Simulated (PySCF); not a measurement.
# C4H6Cl− (SMILES Cl[CH-]C1CC1) at 6 levels

Aim: a comparison of 6 runs (HF/STO-3G, HF/def2-SVP, B3LYP/6-31G*, PBE/cc-pVDZ, SVWN5/def2-SVP, BLYP/def2-TZVP) of C4H6Cl−. Input form: a Python script.

Program for the calculation: PySCF 2.14.0.

**1. The molecule**

C4H6Cl−: 11 atoms, total charge -1, spin state singlet. As SMILES, `Cl[CH-]C1CC1`. The coordinates come from a GFN2-xTB relaxation. This is one conformer, not always the lowest.

Bond lengths: Cl1–C2 1.864 Å, C2–C3 1.496 Å, C3–C4 1.521 Å, C3–C5 1.498 Å, C4–C5 1.507 Å, C2–H6 1.121 Å, C3–H7 1.095 Å, C4–H8 1.086 Å, C4–H9 1.081 Å, C5–H10 1.086 Å, C5–H11 1.081 Å. Some angles: Cl1–C2–C3 108.1°, C2–C3–C4 128.9°, C2–C3–C5 123.8°, C4–C3–C5 59.9°, C3–C4–C5 59.3°, C3–C5–C4 60.8°, Cl1–C2–H6 101.0°, C3–C2–H6 106.7°, C2–C3–H7 108.4°, C4–C3–H7 113.9°.

**2. Energy and forces at HF/STO-3G (run 1)**

Contents of job.py:

```python
import pyscf.grad
from pyscf import gto, scf

mol = gto.M(
    atom=[
    ('Cl', (-1.620980, 1.744990, -0.607760)),
    ('C', (0.141740, 1.715810, -0.002800)),
    ('C', (0.545460, 0.286980, 0.181060)),
    ('C', (-0.320050, -0.911160, 0.537840)),
    ('C', (0.293210, -0.786270, -0.832660)),
    ('H', (0.022490, 2.151510, 1.023130)),
    ('H', (1.542190, 0.264070, 0.632780)),
    ('H', (0.064860, -1.677050, 1.205190)),
    ('H', (-1.387740, -0.761440, 0.617960)),
    ('H', (1.092590, -1.469840, -1.102700)),
    ('H', (-0.373750, -0.557590, -1.652030)),
],
    verbose=4,
    basis='sto-3g',
    spin=0,
    charge=-1,
    max_memory=1860,
)

mf = scf.RHF(mol)
mf.conv_tol = 1e-10
mf.kernel()
if not mf.converged:
    mf = mf.newton().run(mf.mo_coeff, mf.mo_occ)

e_final = mf.e_tot
print(f'total energy: {e_final:.8f} hartree')
grad = mf.Gradients().kernel()
mf.analyze()
```

The run is started by

```
$ OMP_NUM_THREADS=1 python job.py
```

The program printed:

```text
PySCF version 2.14.0

[... 65 lines left out ...]
converged SCF energy = -607.460931770225
[... 17 lines left out ...]
Two-electron Coulomb Energy =          498.045491304507152
[... 7 lines left out ...]
MO #5   energy= -10.6447931235799  occ= 2
[... 5 lines left out ...]
MO #11  energy= -0.734767425176768 occ= 2
[... 5 lines left out ...]
MO #17  energy= -0.299328988545886 occ= 2
[... 5 lines left out ...]
MO #23  energy= -0.0957406610447569 occ= 2
[... 5 lines left out ...]
MO #29  energy= 0.890706686006754  occ= 0
[... 5 lines left out ...]
MO #35  energy= 1.0934743117432    occ= 0
[... 50 lines left out ...]
WARN: System has nonzero charge -1; the dipole moment is origin-dependent.
Location of origin: [0. 0. 0.]

Dipole moment(X, Y, Z, Debye):  2.63517, -7.11576,  1.90209
```

It took 3.3 s on 1 thread of Intel Xeon at 2.70GHz, shared host; peak memory 0.12 GiB.

**3. Energy and forces at HF/def2-SVP (run 2)**

Contents of start.xyz:

```xyz
11

Cl    -1.620980     1.744990    -0.607760
C      0.141740     1.715810    -0.002800
C      0.545460     0.286980     0.181060
C     -0.320050    -0.911160     0.537840
C      0.293210    -0.786270    -0.832660
H      0.022490     2.151510     1.023130
H      1.542190     0.264070     0.632780
H      0.064860    -1.677050     1.205190
H     -1.387740    -0.761440     0.617960
H      1.092590    -1.469840    -1.102700
H     -0.373750    -0.557590    -1.652030
```

Contents of job.py:

```python
from pyscf import gto

system = gto.M(
    atom='start.xyz',
    max_memory=1860,
    spin=0,
    charge=-1,
    basis='def2-svp',
    verbose=4,
)

mf = system.RHF()
mf.conv_tol = 1e-10
mf.kernel()
if not mf.converged:
    mf = mf.newton().run(mf.mo_coeff, mf.mo_occ)

etot = mf.e_tot
print('Final energy', etot)
grad = mf.nuc_grad_method().kernel()
mf.analyze()
```

The run is started by

```
$ OMP_NUM_THREADS=1 python job.py
```

The program printed:

```text
PySCF version 2.14.0

[... 96 lines left out ...]
MO #6   energy= -10.2960238073958  occ= 2
[... 13 lines left out ...]
MO #20  energy= -0.262386429323727 occ= 2
[... 13 lines left out ...]
MO #34  energy= 0.601507698981786  occ= 0
[... 13 lines left out ...]
MO #48  energy= 1.0764974231562    occ= 0
[... 13 lines left out ...]
MO #62  energy= 1.36854326277674   occ= 0
[... 13 lines left out ...]
MO #76  energy= 2.18288064999513   occ= 0
[... 13 lines left out ...]
MO #90  energy= 2.76313599375451   occ= 0
[... 13 lines left out ...]
MO #104 energy= 3.65977358753542   occ= 0
[... 119 lines left out ...]
WARN: System has nonzero charge -1; the dipole moment is origin-dependent.
Location of origin: [0. 0. 0.]

Dipole moment(X, Y, Z, Debye):  1.94969, -6.93019,  1.95043
```

Run time: 11 s. Hardware: 1 thread of Intel Xeon at 2.70GHz, shared host; peak memory 0.23 GiB.

Runs 3 to 5 aren't shown in full; the table further down has their settings and results.

**4. Energy and gradient at BLYP/def2-TZVP (run 6)**

Contents of calc.py:

```python
import pyscf.grad
from pyscf import gto, dft

mol = gto.M(
    atom='''
Cl  -1.620980   1.744990  -0.607760
C    0.141740   1.715810  -0.002800
C    0.545460   0.286980   0.181060
C   -0.320050  -0.911160   0.537840
C    0.293210  -0.786270  -0.832660
H    0.022490   2.151510   1.023130
H    1.542190   0.264070   0.632780
H    0.064860  -1.677050   1.205190
H   -1.387740  -0.761440   0.617960
H    1.092590  -1.469840  -1.102700
H   -0.373750  -0.557590  -1.652030
''',
    spin=0,
    charge=-1,
    max_memory=1860,
    verbose=4,
    basis='def2-tzvp',
)

mf = dft.RKS(mol)
mf.xc = 'blyp'
mf.conv_tol = 1e-10
mf.grids.level = 5
mf.kernel()
if not mf.converged:
    mf = mf.newton().run(mf.mo_coeff, mf.mo_occ)

etot = mf.e_tot
print('E(%s) = %.9f' % ('BLYP', etot))
grad = mf.Gradients().kernel()
mf.analyze()
```

The run is started by

```
$ OMP_NUM_THREADS=1 python calc.py
```

The program printed:

```text
PySCF version 2.14.0

[... 114 lines left out ...]
MO #5   energy= -9.68712546928658  occ= 2
[... 23 lines left out ...]
MO #29  energy= 0.232614157340736  occ= 0
[... 23 lines left out ...]
MO #53  energy= 0.59484440331458   occ= 0
[... 23 lines left out ...]
MO #77  energy= 1.21021819642519   occ= 0
[... 23 lines left out ...]
MO #101 energy= 1.93194398149233   occ= 0
[... 23 lines left out ...]
MO #125 energy= 2.51540172534153   occ= 0
[... 23 lines left out ...]
MO #149 energy= 3.2296888825331    occ= 0
[... 23 lines left out ...]
MO #173 energy= 4.14555569138147   occ= 0
[... 23 lines left out ...]
MO #197 energy= 25.0738813311529   occ= 0
[... 212 lines left out ...]
WARN: System has nonzero charge -1; the dipole moment is origin-dependent.
Location of origin: [0. 0. 0.]

Dipole moment(X, Y, Z, Debye):  1.93226, -6.52304,  1.84564
```

It took 3 min on 1 thread of Intel Xeon at 2.70GHz, shared host; peak memory 3 GiB.

**5. All runs side by side**

| run | level | integration grid | energy (Eh) | HOMO energy (eV) | LUMO energy (eV) | HOMO–LUMO gap (eV) | wall time |
| --- | --- | --- | --- | --- | --- | --- | --- |
| 1 | HF/STO-3G | – | -607.460932 | 1.75 | 18.64 | 16.89 | 3.3 s |
| 2 | HF/def2-SVP | – | -614.088489 | -1.45 | 9.18 | 10.63 | 11 s |
| 3 | B3LYP/6-31G* (spherical functions) | 5 | -616.132875 | 1.98 | 7.02 | 5.04 | 41 s |
| 4 | PBE/cc-pVDZ | 5 | -615.756201 | 2.71 | 5.38 | 2.67 | 55 s |
| 5 | SVWN5/def2-SVP | 5 | -612.944695 | 2.77 | 5.25 | 2.48 | 27 s |
| 6 | BLYP/def2-TZVP | 5 | -616.138678 | 2.25 | 4.68 | 2.43 | 3 min |

**6. Outcome**

| quantity | value |
| --- | --- |
| run 6: total energy | -616.13868 Eh |
| run 6: HOMO energy | 2.25 eV |
| run 6: LUMO energy | 4.68 eV |
| run 6: HOMO–LUMO gap (to an unbound level, set by the basis) | 2.43 eV |
| run 6: largest force on an atom | 1.067 eV/Å |

What this shows: The HOMO–LUMO gap runs from 2.43 eV (BLYP/def2-TZVP) to 16.89 eV (HF/STO-3G). The two ends differ in method and basis. The empty levels of an anion lie above zero and hang on the basis. Totals of different functionals can't be ranked against each other. In runs 1, 3, 4, 5, 6 the HOMO lies above zero, so the outermost electron may be held by the basis alone. In run 1 the basis is minimal, so the values are rough. All runs together took 5.3 min, the longest 3 min.
